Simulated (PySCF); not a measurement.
# One shape, several levels: doublet [C2H4F2]+

Wanted: a comparison of 4 runs (UHF/STO-3G, UHF/3-21G, UB3LYP/6-31G*, USCS-MP2/6-311+G**) of doublet [C2H4F2]+. Input form: a Python script.

Program for the calculation: PySCF 2.14.0.

1 further run of the same task is left out (set aside as unsound or not needed).

## Step 1: The molecule

The species is [C2H4F2]+ (8 atoms), meant as a doublet with charge +1. As SMILES of the parent species, `CC(F)F`. The shape is that of a PBE0-D4/def2-TZVP optimisation. That shape belongs to the parent species and isn't relaxed for this state.

Bond lengths: C1–C2 1.497 Å, C2–F3 1.361 Å, C2–F4 1.361 Å, C1–H5 1.091 Å, C1–H6 1.091 Å, C1–H7 1.090 Å, C2–H8 1.095 Å. Some angles: C1–C2–F3 110.3°, C1–C2–F4 110.3°, F3–C2–F4 107.0°, C1–C2–H8 114.0°, F3–C2–H8 107.5°, F4–C2–H8 107.5°, C2–C1–H5 109.4°, C2–C1–H6 109.9°, C2–C1–H7 109.9°, H5–C1–H6 109.3°.

## Step 2: The energy at UHF/STO-3G (run 1)

The input, job.py:

```python
from pyscf import gto

mol = gto.M(
    atom=[
    ('C', (0.003300, 0.777600, 0.023300)),
    ('C', (-0.052000, -0.718200, -0.008200)),
    ('F', (0.925500, -1.243400, 0.779100)),
    ('F', (0.168200, -1.172100, -1.271900)),
    ('H', (0.981400, 1.111900, -0.325400)),
    ('H', (-0.157200, 1.132800, 1.041800)),
    ('H', (-0.771000, 1.190600, -0.624000)),
    ('H', (-1.006100, -1.136400, 0.329500)),
],
    spin=1,
    max_memory=1860,
    basis='sto-3g',
    charge=1,
    verbose=4,
)

hf = mol.UHF()
hf.conv_tol = 1e-10
hf.kernel()
if not hf.converged:
    hf = hf.newton().run(hf.mo_coeff, hf.mo_occ)

etot = hf.e_tot
print('Final energy', etot)
```

On the command line:

```bash
$ OMP_NUM_THREADS=1 python job.py
```

Log:

```text
PySCF version 2.14.0

[... 136 lines left out ...]
converged SCF energy = -272.840545148815  <S^2> = 0.76127713  2S+1 = 2.0112455
Final energy -272.8405451488146
```

It took 0.68 s on 1 thread of Arm Neoverse V2, shared host; peak memory 0.12 GiB.

## Step 3: A single-point energy at UHF/3-21G (run 2)

The input, calc.py:

```python
from pyscf import gto, scf

system = gto.Mole()
system.atom = '''
C    0.003300   0.777600   0.023300
C   -0.052000  -0.718200  -0.008200
F    0.925500  -1.243400   0.779100
F    0.168200  -1.172100  -1.271900
H    0.981400   1.111900  -0.325400
H   -0.157200   1.132800   1.041800
H   -0.771000   1.190600  -0.624000
H   -1.006100  -1.136400   0.329500
'''
system.basis = '3-21g'
system.max_memory = 1860
system.verbose = 3
system.spin = 1
system.charge = 1
system.build()

mf = scf.UHF(system)
mf.conv_tol = 1e-10
mf.kernel()
if not mf.converged:
    mf = mf.newton().run(mf.mo_coeff, mf.mo_occ)

e_final = mf.e_tot
print('E(%s) = %.9f' % ('HF', e_final))
```

On the command line:

```bash
$ OMP_NUM_THREADS=1 python calc.py
```

Log:

```text
converged SCF energy = -274.975286052869  <S^2> = 0.76114951  2S+1 = 2.0111186
E(HF) = -274.975286053
```

Run time: 0.64 s. Hardware: 1 thread of Arm Neoverse V2, shared host; peak memory 0.1 GiB.

Run 3 isn't shown in full; the table further down has it.

## Step 4: A single-point energy at USCS-MP2/6-311+G(d,p) (run 4)

The input, input.py:

```python
from pyscf import gto, scf, mp

mol = gto.Mole()
mol.atom = '''
C      0.006236     1.469451     0.044031
C     -0.098266    -1.357201    -0.015496
F      1.748942    -2.349685     1.472286
F      0.317852    -2.214948    -2.403543
H      1.854577     2.101186    -0.614917
H     -0.297065     2.140682     1.968717
H     -1.456979     2.249908    -1.179189
H     -1.901253    -2.147485     0.622665
'''
mol.spin = 1
mol.max_memory = 1860
mol.charge = 1
mol.basis = '6-311+g**'
mol.verbose = 4
mol.unit = 'bohr'
mol.build()

mf = scf.UHF(mol)
mf.conv_tol = 1e-10
mf.kernel()
if not mf.converged:
    mf = mf.newton().run(mf.mo_coeff, mf.mo_occ)

pt = mp.MP2(mf, frozen=4).run()
etot = mf.e_tot + 1.2 * pt.e_corr_os + pt.e_corr_ss / 3
print(f'total energy: {etot:.8f} hartree')
```

On the command line:

```bash
$ OMP_NUM_THREADS=1 python input.py
```

Log:

```text
PySCF version 2.14.0

[... 124 lines left out ...]
converged SCF energy = -276.559357084488  <S^2> = 0.76544432  2S+1 = 2.0153851
[... 1 line left out ...]
******** <class 'pyscf.mp.ump2.UMP2'> ********
nocc = (np.int64(13), np.int64(12)), nmo = (108, 108)
frozen orbitals 4
E(UMP2) = -277.271752393035  E_corr = -0.712395308546585
E(SCS-UMP2) = -277.252093728582  E_corr = -0.692736644093894
E_corr(same-spin) = -0.187081991725395
E_corr(oppo-spin) = -0.525313316821191
total energy: -277.25209373 hartree
```

Wall time 7.2 s (1 thread of Arm Neoverse V2, shared host); peak memory 0.35 GiB.

## Step 5: Overview of the runs

| run | level | integration grid | frozen core orbitals | energy (Eh) | HOMO energy (eV) | LUMO energy (eV) | ⟨S²⟩ | wall time |
| --- | --- | --- | --- | --- | --- | --- | --- | --- |
| 1 | UHF/STO-3G | – | – | -272.840545 | -18.14 | -9.37 | 0.761 | 0.68 s |
| 2 | UHF/3-21G | – | – | -274.975286 | -22.16 | -11.72 | 0.761 | 0.64 s |
| 3 | UB3LYP/6-31G* (spherical functions) | 5 | – | -277.857732 | -17.84 | -15.01 | 0.753 | 24 s |
| 4 | USCS-MP2/6-311+G** | – | 4 | -277.252094 | -22.63 | -11.45 | 0.765 | 7.2 s |

## Step 6: Outcome

| quantity | value |
| --- | --- |
| run 4: total energy | -277.25209 Eh |
| run 4: HOMO energy (Hartree–Fock orbitals) (highest over α and β) | -22.63 eV |
| run 4: LUMO energy (Hartree–Fock orbitals) (lowest over α and β) | -11.45 eV |
| run 4: correlation energy (4 core orbitals frozen) | -692.7 mEh |
| run 4: ⟨S²⟩ of the reference determinant | 0.765 |

In words: In run 1 the basis is minimal, so the values are rough. All runs together took 33 s, the longest 24 s.
